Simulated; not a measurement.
One start relaxed at several levels (unnamed code in 6-31G* (Cartesian d); correlated levels with the program's default frozen cores; HF unrestricted, r2SCAN unrestricted, MP2 restricted, CCSD(T) restricted, FCI restricted): ammonia, multiplicity 1.

```xyz
4

N      0.0194     0.0078     0.2348
H     -0.5961    -0.7799    -0.0801
H     -0.3429     0.8962    -0.0604
H      0.9196    -0.1242    -0.0942
```
Charge 0, spin multiplicity 1.

FCI started from a stationary point reached with frozen-core CCSD(T)/6-31G*. Bonds are judged by distance (1.2 times the sum of covalent radii, 1.32 for bridging hydrogen, 1.5 where pieces are held stiffly; atoms across a flat four-ring of two O, N, S or halogen bridges, and doubly bridged s-block atoms, are not joined).

| level | first stationary point | lowering from it (kcal/mol) | final structure | point group | N–H bonds (Å) | lowest mode (cm⁻¹) | rough cost (core-s, shared machine) |
|---|---|---|---|---|---|---|---|
| HF | minimum | 0.0 | same bonds | C3v | 1.003 | 1209 | 5 |
| r2SCAN | minimum | 0.0 | same bonds | C3v | 1.019 | 1121 | 10 |
| MP2 | minimum | 0.0 | same bonds | C3v | 1.017 | 1162 | 6 |
| CCSD(T) | minimum | 0.0 | same bonds | C3v | 1.022 | 1183 | 10 |
| FCI | minimum | 0.0 | same bonds | C3v | 1.022 | 1183 | 4000 (from a pre-relaxed start) |

No other multiplicity that converged ends lower.
HF, r2SCAN: At the end point <S²> = 0.00.
FCI: Full CI is exact only within this basis and frozen core, and gives the lowest state of the symmetry of its starting determinant.
